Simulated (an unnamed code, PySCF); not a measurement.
Molecule: C₃H₇F, net charge 0, singlet state. SMILES: CCCF
Geometry from a B3LYP-D3(BJ)/def2-TZVP (unnamed code) optimisation:
```xyz
11

C      1.5972     0.1985     0.1045
C      0.4634    -0.7788    -0.1922
C     -0.8764    -0.3178     0.3362
F     -1.2573     0.8787    -0.2853
H      1.3939     1.1739    -0.3382
H      1.7230     0.3383     1.1809
H      2.5435    -0.1649    -0.2985
H      0.3757    -0.9435    -1.2696
H      0.6749    -1.7544     0.2580
H     -0.8372    -0.1203     1.4111
H     -1.6624    -1.0486     0.1336
```


Wanted: enthalpy of formation at 298 K (from the atomisation energy, B3LYP-D3(BJ)/def2-TZVP harmonic zero-point and thermal terms from PySCF, and the atoms' enthalpies of formation in the G2/97 table; no spin-orbit terms, and no core term in the frozen-core levels), in kcal/mol. Correlated levels leave the core frozen unless marked. Open shells are spin-unrestricted. No spin-orbit coupling. No relativistic terms. The coupled-cluster limit lacks core correlation, which all-electron functionals hold. Basis-set limits of correlation are two-point, X^-3; Hartree-Fock from the larger set. The bracket is a focal-point correction in the basis named.

Measured: -68.3 kcal/mol (CRC Handbook, as tabulated in the package chemicals); it holds spin-orbit and relativistic effects, and any other conformers, which these rows lack, and core correlation, which the frozen-core levels lack. This is an older compilation, not checked against later work.

```
level                                                                 program  enthalpy of formation at 298 K (kcal/mol)  error against measurement
-------------------------------------------------------------  --------------  -----------------------------------------  -------------------------
HF/cc-pVTZ                                                            unnamed                                      180.7                      249.0
HF/def2-TZVPD                                                           PySCF                                      181.8                      250.1
HF-D4/def2-TZVPD                                                PySCF + dftd4                                      167.8                      236.1
PBE0/def2-TZVP                                                        unnamed                                      -70.0                       -1.7
TPSSh-D3(BJ)/def2-TZVPD                                         PySCF + dftd3                                      -76.1                       -7.8
TPSSh/def2-TZVPD                                                        PySCF                                      -71.8                       -3.5
LC-wPBE/def2-TZVPD                                                    unnamed                                      -68.8                       -0.5
wB97X-V/def2-TZVPD                                                    unnamed                                      -69.9                       -1.6
B2PLYP-D4/def2-TZVPD                                          unnamed + dftd4                                      -59.7                        8.6
SCS-MP2/6-31G                                                         unnamed                                       63.9                      132.2
SCS-MP2/cc-pVDZ                                                       unnamed                                       -4.3                       64.0
CCSD/6-31G                                                            unnamed                                       69.5                      137.8
CCSD(T)/cc-pVTZ                                                       unnamed                                      -47.8                       20.5
RI-MP2/CBS(cc-pVTZ,cc-pVQZ)+[CCSD(T)-MP2]/cc-pVTZ                     unnamed                                      -70.2                       -1.9
RI-MP2/CBS(aug-cc-pVTZ,aug-cc-pVQZ)+[CCSD(T)-MP2]/aug-cc-pVTZ         unnamed                                      -70.1                       -1.8
```
